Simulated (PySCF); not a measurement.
Geometries of 5 isomers of C6H8, from PBE0-D3(BJ)/def2-SVP geometry optimisation, gas phase in PySCF 2.14.0. One conformer each, no zero-point energy, no frequencies.

**Question.** Which is lowest in electronic energy at this level?
A.
```xyz
14
angstrom
C      2.831   -0.248   -0.560
C      1.624   -0.160   -0.631
C      0.179   -0.046   -0.688
C     -0.500    1.278   -0.253
C     -1.635    0.443    0.366
C     -0.687   -0.769    0.375
H      3.900   -0.327   -0.496
H     -0.168   -0.324   -1.698
H     -0.745    2.003   -1.043
H      0.102    1.784    0.517
H     -2.051    0.776    1.328
H     -2.467    0.301   -0.342
H     -1.088   -1.758    0.111
H     -0.138   -0.853    1.326
```
B.
```xyz
14
angstrom
C      2.119   -1.400   -0.639
C      1.405   -0.581   -0.097
C      0.523    0.342    0.552
C      0.898    1.615    0.767
C     -0.830   -0.194    0.955
C     -1.685   -0.614   -0.234
H      2.762   -2.113   -1.121
H      0.224    2.318    1.262
H      1.880    1.979    0.457
H     -1.348    0.576    1.548
H     -0.679   -1.060    1.622
H     -1.177   -1.385   -0.833
H     -1.891    0.242   -0.894
H     -2.649   -1.026    0.101
```
C.
```xyz
14
angstrom
C      1.419   -0.903   -1.151
C      0.634   -0.047   -0.492
C      0.592    1.466   -0.361
C     -0.641    1.313    0.571
C     -0.540   -0.193    0.397
C     -1.235   -1.232    0.865
H      1.251   -1.982   -1.094
H      2.252   -0.552   -1.766
H      1.481    1.910    0.112
H      0.399    2.002   -1.304
H     -0.491    1.666    1.603
H     -1.573    1.757    0.187
H     -2.092   -1.092    1.530
H     -0.968   -2.258    0.596
```
D.
```xyz
14
angstrom
C     -1.318   -0.743   -0.184
C     -1.107    0.409   -0.835
C      0.114    1.100   -0.341
C      1.400    0.337   -0.546
C      0.660    0.199    0.749
C     -0.305   -0.966    0.909
H     -2.114   -1.456   -0.412
H     -1.721    0.790   -1.655
H      0.147    2.191   -0.275
H      1.386   -0.496   -1.256
H      2.334    0.905   -0.523
H      1.118    0.629    1.644
H      0.199   -1.945    0.818
H     -0.785   -0.959    1.905
```
E.
```xyz
14
angstrom
C      2.274    0.211    0.099
C      0.788    0.089    0.108
C      0.045   -1.035    0.230
C     -1.408   -0.687    0.187
C     -1.405    0.800    0.024
C     -0.129    1.232   -0.020
H      2.625    0.863    0.916
H      2.631    0.661   -0.842
H      2.759   -0.769    0.213
H      0.430   -2.050    0.343
H     -1.935   -1.191   -0.645
H     -1.941   -0.999    1.105
H     -2.305    1.412   -0.046
H      0.197    2.269   -0.132
```

**Answer.** E. That is `CC1=CCC=C1`, 9.5 kcal/mol below the next.

```csv
SMILES,atoms numbered as above,E (Eh),relative (kcal/mol),relative (kJ/mol),dipole (D)
CC1=CCC=C1,[CH3:1][C:2]1=[CH:3][CH2:4][CH:5]=[CH:6]1,-232.98161,0.0,0.0,0.18
C1=C[C@@H]2C[C@@H]2C1,[CH:1]1=[CH:2][C@@H:3]2[CH2:4][C@@H:5]2[CH2:6]1,-232.96651,9.5,39.7,0.27
C=C1CCC1=C,[CH2:1]=[C:2]1[CH2:3][CH2:4][C:5]1=[CH2:6],-232.93873,26.9,112.6,0.48
C#CC(=C)CC,[CH:1]#[C:2][C:3](=[CH2:4])[CH2:5][CH3:6],-232.91484,41.9,175.3,0.48
C#CC1CCC1,[CH:1]#[C:2][CH:3]1[CH2:4][CH2:5][CH2:6]1,-232.91124,44.2,184.8,0.80
```

As drawn, the lowest has a C=C bond outside aromatic rings, which the highest lacks; the highest has a four-membered ring and a C≡C bond, which the lowest lacks.

Timing: 5 timed runs behind this (PBE0-D3(BJ)/def2-SVP geometry optimisation; inputs of 14 atoms) needed 16 to 55 s of wall time each (median 25 s), on one thread of Arm Neoverse N1 or Arm Neoverse V1 (where recorded). Some hosts were shared with other jobs, which can slow a run.
